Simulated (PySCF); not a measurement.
Peak assignment

Numbering as in the mapped SMILES `[CH2:1]=[N:2][C:3]#[N:4]`. Each H is labelled by its parent atom. Ha(C1) is cis to C3; Hb(C1) is trans to C3.

Method: PBE0-D3(BJ)/def2-SVP geometry, spin–spin couplings from B3LYP/pcJ-1, shieldings: GIAO PBE/pcSseg-2, in PySCF 2.14.0 with density-fitted response routines (one computed conformer, in vacuum, no relativistic terms).

δ = σ(ref) − σ, references computed at the same level: ¹³C and ¹H vs TMS.

Question: Assign these signals to the numbered atoms. ¹³C{¹H} NMR (computed): δ 184.3, 122.7.

Answer: 
```tsv
δ (ppm)	atoms	environment	reason
184.3	C1	C=N carbon	–
122.7	C3	nitrile carbon	C≡N carbons fall here, among the sp2 signals but without a proton
```

Question: Assign these signals to the numbered atoms. ¹H NMR (300 MHz, computed): δ 8.40 (d, J = 19.2 Hz, 1H), 7.89 (d, J = 19.2 Hz, 1H).

Answer: 
8.40 → Ha(C1), hydrogen on a C=N carbon
7.89 → Hb(C1), hydrogen on a C=N carbon

Splittings below 1 Hz are ignored in the labels, and close J values are merged. Shifts are as computed, not scaled to solution data. Of 1211 compounds with measured shifts, 218 miss one by over three times the rms of a fit or turn the order of signals round; such compounds aren't used in these exercises.

Wall times with 6 atoms in the input: B3LYP/pcJ-1 indirect spin-spin coupling, 6.2 s; PBE/pcSseg-2 NMR shielding, 11 s. They ran on one thread of Arm Neoverse V1. This isn't a like-for-like benchmark. The hosts were shared with other jobs.
